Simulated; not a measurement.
One start relaxed at several levels (unnamed code in def2-TZVP; correlated levels with the program's default frozen cores; the program runs unrestricted): BH, multiplicity 3.

```xyz
2

B      0.3190     0.0922    -0.4808
H     -0.3190    -0.0922     0.4808
```
Charge 0, spin multiplicity 3.

MP2 started from a stationary point reached with r2SCANh/def2-TZVP; CCSD(T) started from a stationary point reached with r2SCANh/def2-TZVP. Bonds are judged by distance (1.2 times the sum of covalent radii, 1.32 for bridging hydrogen, 1.5 where pieces are held stiffly; atoms across a flat four-ring of two O, N, S or halogen bridges, and doubly bridged s-block atoms, are not joined).

The multiplicity alone is fixed; the levels may sit in different spatial states.

```tsv
level	first stationary point	lowering from it (kcal/mol)	final structure	point group	B–H bonds (Å)	lowest mode (cm⁻¹)	rough cost (core-s, shared machine)
r2SCANh	minimum	0.0	same bonds	C∞v	1.192	2648	5
CAM-B3LYP	minimum	0.0	same bonds	C∞v	1.191	2639	5
MP2	minimum	0.0	same bonds	C∞v	1.186	2722	3 (from a pre-relaxed start)
CCSD(T)	minimum	0.0	same bonds	C∞v	[?]	[?]	20 (from a pre-relaxed start)
```

Task: Estimate the withheld CCSD(T) entries.

Result: 
- CCSD(T), B–H bonds (Å): 1.195
- CCSD(T), lowest mode (cm⁻¹): 2625

r2SCANh: At this level the state lies 17.3 kcal/mol above the end found at multiplicity 1, a state with doubts of its own.
r2SCANh, CAM-B3LYP: At the end point <S²> = 2.00.
CAM-B3LYP: At this level the state lies 25.4 kcal/mol above the end found at multiplicity 1.
MP2: At this level the state lies 22.5 kcal/mol above the end found at multiplicity 1.
MP2, CCSD(T): At the end point <S²> of the reference = 2.00.
CCSD(T): At this level the state lies 30.0 kcal/mol above the end found at multiplicity 1.
